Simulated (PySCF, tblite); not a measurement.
# SiH3Cl: bond homolysis, part 2 of 2

tblite 0.8.0 and PySCF 2.14.0. Atoms count from 0. The steps go on from the part before.

### 11 Single point (SiH₃ radical): M06-2X/def2-TZVP

Geometry: PBE0-D3(BJ)/def2-SVP.

What the job is given:

```
{"job": {"kind": "sp", "xc": "M06-2X", "basis": "def2-TZVP", "grid": 3}, "charge": 0, "multiplicity": 2}
Si    -0.132927    -0.007251    -0.026494
H     -0.513044    -1.026270    -1.050982
H     -0.620346     1.353009    -0.406581
H     -0.614810    -0.397910     1.332745
```

Standard output:

```text
coarse grid: 13832 points
cycle   1  E = -291.1980204305  dE = -2.410e-01  |g| = 9.277e-02  |ddm| = 9.275e-01
cycle   2  E = -291.2047562688  dE = -6.736e-03  |g| = 3.897e-02  |ddm| = 1.393e-01
cycle   3  E = -291.2055959078  dE = -8.396e-04  |g| = 1.119e-02  |ddm| = 5.227e-02
cycle   4  E = -291.2057446869  dE = -1.488e-04  |g| = 2.229e-03  |ddm| = 2.171e-02
cycle   5  E = -291.2057548444  dE = -1.016e-05  |g| = 7.135e-04  |ddm| = 5.761e-03
cycle   6  E = -291.2057558510  dE = -1.007e-06  |g| = 1.754e-04  |ddm| = 1.791e-03
final grid: 48608 points
cycle   7  E = -291.2055626480  dE = -3.758e-06  |g| = 9.228e-04  |ddm| = 3.487e-03
cycle   8  E = -291.2055628878  dE = -2.398e-07  |g| = 4.135e-04  |ddm| = 8.791e-04
cycle   9  E = -291.2055629327  dE = -4.488e-08  |g| = 5.401e-05  |ddm| = 2.902e-04
cycle  10  E = -291.2055629397  dE = -7.041e-09  |g| = 1.178e-05  |ddm| = 1.229e-04
converged SCF energy = -291.2055629397
```

It took 1.5 s on 1 thread of Arm Neoverse V2, shared host.

### 12 Optimising the geometry with GFN2-xTB

This step treats SiH2Cl radical, labelled `[SiH2]Cl` (the label fixes atoms and charge, not where charge and spin sit).

What the job is given:

```
{"job": {"kind": "relax", "xc": "GFN2-xTB", "basis": "xTB"}, "charge": 0, "multiplicity": 2}
Si    -0.098000    -0.009400    -0.018600
Cl     1.938400     0.113700     0.039200
H     -0.635100     1.323400    -0.393500
H     -0.627500    -0.379500     1.308900
```

Standard output:

```text
step      E/eV     max force
  0    -198.14035    0.716
  1    -198.15246    0.515
  2    -198.16398    0.246
  3    -198.16530    0.189
  4    -198.16840    0.177
  5    -198.16948    0.189
  6    -198.17120    0.101
  7    -198.17140    0.036
  8    -198.17143    0.020
  9    -198.17145    0.023
 10    -198.17151    0.028
 11    -198.17155    0.025
 12    -198.17158    0.014
 13    -198.17158    0.003
```

Step by step:

| step | energy from step 0 (eV) | largest force (eV/Å) |
| --- | --- | --- |
| 0 | 0.0000 | 0.7159 |
| 1 | -0.0121 | 0.5146 |
| 2 | -0.0236 | 0.2458 |
| 3 | -0.0249 | 0.1890 |
| 4 | -0.0280 | 0.1771 |
| 5 | -0.0291 | 0.1886 |
| 6 | -0.0308 | 0.1009 |
| 7 | -0.0310 | 0.0359 |
| 8 | -0.0311 | 0.0200 |
| 9 | -0.0311 | 0.0233 |
| 10 | -0.0312 | 0.0278 |
| 11 | -0.0312 | 0.0253 |
| 12 | -0.0312 | 0.0137 |
| 13 | -0.0312 | 0.0033 |

Distances of close pairs at the start and the end, largest changes first:

| bond | before (Å) | after (Å) | change (Å) |
| --- | --- | --- | --- |
| Si0–H2 | 1.485 | 1.452 | -0.033 |
| Si0–H3 | 1.476 | 1.452 | -0.025 |
| Si0–Cl1 | 2.041 | 2.022 | -0.019 |

The next job starts from the end point, and lists it.

### 13 Vibrational analysis with GFN2-xTB

What the job is given:

```
{"job": {"kind": "ir", "xc": "GFN2-xTB", "basis": "xTB"}, "charge": 0, "multiplicity": 2}
Si    -0.102029     0.044384     0.020845
Cl     1.919308     0.099262     0.041202
H     -0.633379     1.318270    -0.428715
H     -0.606164    -0.413808     1.302674
```

Standard output:

```text
mode    cm-1     km/mol
  1     504.4     60.75
  2     509.9     35.18
  3     566.2     84.08
  4     723.0    247.36
  5    2337.0    415.13
  6    2339.9     86.16
ZPE 41.751  H(298)-E 53.561  G(298)-E -25.351 kJ/mol  S 264.67 J/(mol K)
```

Which atoms move in the most intense modes:

| cm⁻¹ | km/mol | atoms |
| --- | --- | --- |
| 504 | 60.8 | Si0 53 %, Cl1 46 % |
| 510 | 35.2 | H3 46 %, H2 46 % |
| 566 | 84.1 | H2 45 %, H3 45 % |
| 723 | 247.4 | H2 48 %, H3 48 % |
| 2337 | 415.1 | H2 49 %, H3 46 % |
| 2340 | 86.2 | H3 50 %, H2 48 % |

### 14 Optimising the geometry at PBE0-D3(BJ)/def2-SVP

This step treats SiH₂Cl radical, labelled `[SiH2]Cl` (the label fixes atoms and charge, not where charge and spin sit).

What the job is given:

```
{"job": {"xc": "PBE0", "basis": "def2-SVP", "d3": "d3bj", "grid": 1, "kind": "geom"}, "charge": 0, "multiplicity": 2}
Si    -0.102029     0.044384     0.020845
Cl     1.919308     0.099262     0.041202
H     -0.633379     1.318270    -0.428715
H     -0.606164    -0.413808     1.302674
```

Standard output:

```text
step   0  E = -750.36832581  max force = 0.018360
step   1  E = -750.37074804  max force = 0.005443
step   2  E = -750.37084547  max force = 0.000250
step   3  E = -750.37084644  max force = 0.000027
optimisation converged
```

It took 2.4 s on 1 thread of Arm Neoverse V2, shared host.

Along the way:

| step | energy from step 0 (eV) | largest force component (eV/Å) |
| --- | --- | --- |
| 0 | 0.0000 | 0.9441 |
| 1 | -0.0659 | 0.2799 |
| 2 | -0.0686 | 0.0129 |
| 3 | -0.0686 | 0.0014 |

Close pairs (by a distance rule), those that changed most:

| bond | before (Å) | after (Å) | change (Å) |
| --- | --- | --- | --- |
| Si0–Cl1 | 2.022 | 2.069 | +0.047 |
| Si0–H2 | 1.452 | 1.495 | +0.044 |
| Si0–H3 | 1.452 | 1.495 | +0.044 |

The next job starts from the end point, and lists it.

| at the end point | value |
| --- | --- |
| point group (found at 0.08 Å tolerance) | Cs |
| rotational constants (GHz, main isotopes) | 128.5, 6.950, 6.747 |
| dipole moment (D) | 1.28 |
| ⟨S²⟩ | 0.752 |

### 15 Harmonic vibrations (SiH₂Cl radical): PBE0-D3(BJ)/def2-SVP

What the job is given:

```
{"job": {"xc": "PBE0", "basis": "def2-SVP", "d3": "d3bj", "grid": 2, "kind": "hessian"}, "charge": 0, "multiplicity": 2}
Si    -0.106882     0.004537    -0.021257
Cl     1.958871     0.104064     0.045052
H     -0.645438     1.342268    -0.417080
H     -0.617364    -0.399688     1.324925
```

Standard output:

```text
coarse grid: 4488 points
cycle   1  E = -750.2722741092  dE = -4.250e-02  |g| = 1.609e-01  |ddm| = 1.339e+00
cycle   2  E = -750.2692039901  dE =  3.070e-03  |g| = 1.806e-01  |ddm| = 4.615e-01
cycle   3  E = -750.2901466818  dE = -2.094e-02  |g| = 1.172e-02  |ddm| = 2.578e-01
cycle   4  E = -750.2902793596  dE = -1.327e-04  |g| = 3.030e-03  |ddm| = 2.341e-02
cycle   5  E = -750.2902893121  dE = -9.953e-06  |g| = 6.222e-04  |ddm| = 6.455e-03
final grid: 34416 points
cycle   6  E = -750.3708310156  dE = -3.379e-06  |g| = 9.362e-04  |ddm| = 5.280e-03
cycle   7  E = -750.3708310499  dE = -3.424e-08  |g| = 9.654e-04  |ddm| = 2.609e-03
cycle   8  E = -750.3708315946  dE = -5.448e-07  |g| = 6.746e-05  |ddm| = 1.357e-03
cycle   9  E = -750.3708316000  dE = -5.372e-09  |g| = 3.277e-05  |ddm| = 1.732e-04
cycle  10  E = -750.3708316013  dE = -1.261e-09  |g| = 6.938e-06  |ddm| = 8.594e-05
cycle  11  E = -750.3708316013  dE = -4.707e-11  |g| = 1.568e-06  |ddm| = 1.386e-05
converged SCF energy = -750.3708316013

mode    cm-1
  1     557.0
  2     648.5
  3     725.9
  4     912.0
  5    2195.1
  6    2232.0
ZPE 43.487  H(298)-E 54.650  G(298)-E -23.511 kJ/mol  S 262.15 J/(mol K)
```

Run time: 11 s. Hardware: 1 thread of Arm Neoverse V2, shared host.

Zero-point energy 43.49 kJ/mol (xTB gave 41.75).

### 16 Single point (SiH2Cl radical): M06-2X/def2-TZVP

Geometry: PBE0-D3(BJ)/def2-SVP.

What the job is given:

```
{"job": {"kind": "sp", "xc": "M06-2X", "basis": "def2-TZVP", "grid": 3}, "charge": 0, "multiplicity": 2}
Si    -0.106882     0.004537    -0.021257
Cl     1.958871     0.104064     0.045052
H     -0.645438     1.342268    -0.417080
H     -0.617364    -0.399688     1.324925
```

Standard output:

```text
coarse grid: 17672 points
cycle   1  E = -750.8423237422  dE = -3.608e-02  |g| = 1.803e-01  |ddm| = 1.088e+00
cycle   2  E = -750.8514170645  dE = -9.093e-03  |g| = 1.629e-01  |ddm| = 3.516e-01
cycle   3  E = -750.8656601408  dE = -1.424e-02  |g| = 1.859e-02  |ddm| = 1.500e-01
cycle   4  E = -750.8660132305  dE = -3.531e-04  |g| = 6.381e-03  |ddm| = 3.521e-02
cycle   5  E = -750.8660732702  dE = -6.004e-05  |g| = 1.800e-03  |ddm| = 1.635e-02
cycle   6  E = -750.8660789851  dE = -5.715e-06  |g| = 5.738e-04  |ddm| = 4.719e-03
final grid: 57680 points
cycle   7  E = -750.8667948388  dE = -6.458e-06  |g| = 2.367e-03  |ddm| = 7.240e-03
cycle   8  E = -750.8667955490  dE = -7.101e-07  |g| = 1.768e-03  |ddm| = 3.107e-03
cycle   9  E = -750.8667967556  dE = -1.207e-06  |g| = 1.707e-04  |ddm| = 1.513e-03
cycle  10  E = -750.8667967737  dE = -1.809e-08  |g| = 5.215e-05  |ddm| = 1.665e-04
cycle  11  E = -750.8667967783  dE = -4.590e-09  |g| = 2.052e-05  |ddm| = 1.088e-04
converged SCF energy = -750.8667967783
```

It took 4 s on 1 thread of Arm Neoverse V2, shared host.

### 17 Bond homolysis: M06-2X/def2-TZVP

This step combines the energies above: geometries from PBE0-D3(BJ)/def2-SVP, zero-point and thermal terms from PBE0-D3(BJ)/def2-SVP.

What the job is given:

```
{"job": {"kind": "bd", "cap": 8, "geom": {"xc": "PBE0", "basis": "def2-SVP", "d3": "d3bj", "grid": 1}, "hess": 1, "level": {"xc": "M06-2X", "basis": "def2-TZVP", "grid": 3}}, "charge": 0, "multiplicity": 1}
Si    -0.114281    -0.003291    -0.013319
Cl     1.949142     0.105021     0.062185
H     -0.507629    -1.022164    -1.025343
H     -0.652540     1.330985    -0.396695
H     -0.625054    -0.394153     1.329544
```

Output (the driver's rows laid out field by field):

```text
homolysis bond by bond, M06-2X/def2-TZVP // PBE0-D3(BJ)/def2-SVP

row 1
  atoms                   0 1
  elements                Si Cl
  length                  2.0676
  fragments               formula H3Si, charge 0, multiplicity 2, smiles [SiH3], kept yes, pieces 1, point_group C3v, largest_spin Si 1.013; formula Cl, charge 0, multiplicity 2, smiles [Cl], kept yes, pieces 1
  electronic              461.54
  zero_kelvin             448.24
  enthalpy                453.44
  free_energy             413.3

row 2
  atoms                   0 2
  elements                Si H
  length                  1.489
  fragments               formula ClH2Si, charge 0, multiplicity 2, smiles [SiH2]Cl, kept yes, pieces 1, point_group Cs, largest_spin Si 0.901; formula H, charge 0, multiplicity 2, smiles [H], kept yes, pieces 1
  electronic              391.25
  zero_kelvin             365.91
  enthalpy                371.83
  free_energy             334.22
```

It took 39 s on 1 thread of Arm Neoverse V2, shared host.

Some single points behind these values are not shown above.

Dissociation energies (kJ/mol, gas phase, 298 K for the thermal columns):

| bond | fragments | electronic | enthalpy | free energy |
| --- | --- | --- | --- | --- |
| Si0–Cl1 | [SiH3] + [Cl] | 461.5 | 453.4 | 413.3 |
| Si0–H2 | [SiH2]Cl + [H] | 391.2 | 371.8 | 334.2 |

### 18 What came out

This closing draws on all 2 parts.

| quantity | value |
| --- | --- |
| strongest single infrared mode (GFN2-xTB) | 778 cm⁻¹, 659 km/mol |
| zero-point energy (GFN2-xTB) | 15.5 kcal/mol |
| point group | C3v |
| rotational constants (main isotopes) | 84.21, 6.55, 6.55 GHz |
| bond enthalpy (ΔH), Si0–Cl1 (M06-2X/def2-TZVP) | 453.4 kJ/mol |
| bond enthalpy (ΔH), Si0–H2 (M06-2X/def2-TZVP) | 371.8 kJ/mol |

What this shows: No mode is imaginary among the 9: a minimum at this level. The strongest single mode, at 778 cm⁻¹, has its largest shares on H3, H2 and H4 (the list is cut at 3 atoms). Unscaled tight-binding wavenumbers are off by several per cent, some by more. Its intensities can rank the bands wrongly. Over 3 steps the energy fell by 0.067 eV; of the close pairs, Si0–Cl1 changed most, 2.010 to 2.068 Å (PBE0/def2-SVP). At M06-2X/def2-TZVP the bond enthalpy (ΔH) runs from 371.8 kJ/mol (Si0–H2) to 453.4 kJ/mol (Si0–Cl1).
